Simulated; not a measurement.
A rate constant, worked out

An elementary step of CH2OS2, closed shell (CH₂OS₂ ([OH][C]([S])[SH]) → CH₂OS₂ ([O][C]([SH])[SH]); H–O broken or loosened, H–S formed or tightened). The start structure is the reactant molecule, and the electronic barrier above it is 1.244 eV by CCSD(T) at an estimated basis limit (MP2 extrapolated from triple and quadruple zeta, plus CCSD(T) − MP2 in triple zeta). Basis: def2-TZVPP and def2-QZVPP; cores frozen in the correlated methods. Extrapolation: Hartree–Fock as exp(−7.88 √X), correlation as X^−2.97. Harmonic wavenumbers at PBE0-D4/def2-TZVP, in cm⁻¹:

Start: 281, 340, 419, 539, 628, 638, 920, 1013, 1314, 1365, 2685, 3735.

Saddle: 1706i, 269, 361, 511, 524, 686, 900, 919, 1100, 1520, 1836, 2704.

Problem. Work out the transition-state-theory rate constant at 500 K from these numbers alone (harmonic vibrations; rotation, path degeneracy and anharmonicity left out), and the Wigner tunnelling factor. Use 1 cm⁻¹ = 1.2398 × 10⁻⁴ eV and k_B = 8.617 × 10⁻⁵ eV/K.

Solution. Zero-point energies, half the sums: start 13877/2 cm⁻¹ = 0.8603 eV; saddle, real modes only, 11330/2 cm⁻¹ = 0.7024 eV.
Barrier with zero-point energy: 1.244 + 0.7024 − 0.8603 = 1.0861 eV.
k_BT = 0.04309 eV, so the barrier is 25.21 k_BT.
Vibrational partition functions from the zero-point level, ln q = −Σ ln(1 − exp(−hν/k_BT)): start 2.181, saddle 1.929.
k = (k_BT/h) exp(ln q‡ − ln q) exp(−E0/k_BT), with log₁₀(k_BT/h in s⁻¹) = 13.02: log₁₀ k = 13.02 + (-0.252 − 25.21)/2.3026 = 1.96, so k ≈ 9 × 10^(1) s⁻¹.
Wigner factor: 1 + (hν‡/k_BT)²/24 = 1 + (4.91)²/24 = 2.00, too large for this simple formula to be trusted. A change of 1 kcal/mol (0.043 eV) in the barrier would change k by a factor of 2.7 at this temperature.

The T1 diagnostic stays at or below 0.020.

Labels in which every atom is bracketed show which atoms are joined, not bond orders.

For scale, one of the runs: CCSD(T)/def2-TZVPP, 174 basis functions, launched by `dft run in.yaml --threads 2 --pin off --events-out ev --progress --plain --max-ram 4352MiB`. Time: 23 s of wall clock on 2 CPU threads of an Intel Xeon Platinum 8488C; the host was shared. Peak host memory: 1.5 GiB.
